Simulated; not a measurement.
Input file:

```yaml
crystal:
  periodic: [false, false, false]
  atoms:
    - {symbol: B, position_ang: [0.000000, -0.091982, 0.314337]}
    - {symbol: Al, position_ang: [0.000000, -0.033351, -1.805038]}
    - {symbol: H, position_ang: [0.000000, 0.125333, 1.490702]}
basis:
  gaussian: {orbitals: STO-3G}
magnetization: {spin_polarized: false, initial_magnetization: 1}
correlation: {method: sc_nevpt2, electrons: outside_noble_gas, active_space: {window: {electrons: 3, orbitals: 3}, states: [{multiplicity: 2, irrep: T2g, weights: [1]}]}}
scf: {lower_state_search: light}
```

```sh
$ dft run in.yaml --threads 1 --pin off --events-out ev --progress --plain --max-ram 2393MiB
```

Task: What does the program do with this input?

Result: Stopped by an error. The input was made wrong on purpose (irrep not in the group), so the run isn't a sound calculation of what was asked.
```
the irreps are read with x along [0.000, 1.000, 0.000], y along [0.000, 0.000, 1.000] and z along [1.000, 0.000, 0.000] of the geometry given
239 factors; integrals over basis functions are off by at most 3.7e-8 eV
mean field evaluation 1: about -7176.4373 eV, gradient 1.0e1 eV
mean field evaluation 2: about -7176.4476 eV, gradient 1.0e1 eV
mean field evaluation 4: about -7177.4309 eV, gradient 1.1e0 eV
mean field evaluation 8: about -7177.4407 eV, gradient 1.1e-2 eV
mean field evaluation 16: about -7176.8895 eV, gradient 5.5e0 eV
mean field evaluation 32: about -7177.3491 eV, gradient 3.1e0 eV
mean field evaluation 64: about -7177.3907 eV, gradient 2.8e-3 eV
mean field evaluation 96: about -7177.4392 eV, gradient 2.2e-1 eV
mean field -7177.44074738 eV, -263.7660824221 hartree, gradient 2.9e-6 eV, S^2 0.750000; 10 other end points of the search recorded, 0 dependent functions left out
reference -7177.44074738 eV, -263.7660824221 hartree; 10, 9 occupied and 5, 6 virtual orbitals, 239 factors
Error: the irrep T2g is not accepted for these orbitals, which take A', A'', or 1 to 2
```

The run behind this (3 atoms in its input) lasted 0.15 s of wall time on one thread of Arm Neoverse V2. The host was shared, so the time is rough. The program was a development build.
